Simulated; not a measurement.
**How the smallest direct gap on the k points sampled of 1T (CdI2-type) ZrS₂ moves with the method**

No measured value is used here.

```json
[
 {"level (code)": "LDA+SOC", "value (eV)": "1.36"},
 {"level (code)": "BLYP", "value (eV)": "1.48"},
 {"level (code)": "PBE+SOC", "value (eV)": "1.47"},
 {"level (code)": "RPBE", "value (eV)": "1.53"},
 {"level (code)": "r²SCAN+SOC", "value (eV)": "?"},
 {"level (code)": "B3LYP (VWN-RPA form)", "value (eV)": "2.72"},
 {"level (code)": "HSE06+SOC", "value (eV)": "2.34"},
 {"level (code)": "PBE0", "value (eV)": "?"},
 {"level (code)": "r²SCAN0", "value (eV)": "?"}
]
```

Task: Complete the blanks.

Result: 
- r²SCAN+SOC, value (eV): 1.78
- PBE0, value (eV): 3.05
- r²SCAN0, value (eV): 3.28

At these levels the smallest gap is indirect and lower: LDA+SOC 0.73, BLYP 0.89, PBE+SOC 0.85, RPBE 0.91, r²SCAN+SOC 1.15, B3LYP (VWN-RPA form) 2.06, HSE06+SOC 1.64, PBE0 2.32, r²SCAN0 2.54 eV. Computed values are for a static lattice. Levels without +SOC have no spin–orbit coupling; where heavier elements are present it shifts gaps, mostly down, and can invert bands.  All levels share one fixed cell (a = 3.662 Å, c = 5.813 Å) and the same atomic positions, not relaxed level by level. Cutoffs and k meshes differ between the levels. The program's density-functional and Hartree–Fock values are scalar-relativistic unless marked +SOC, with PAW data made under PBE.
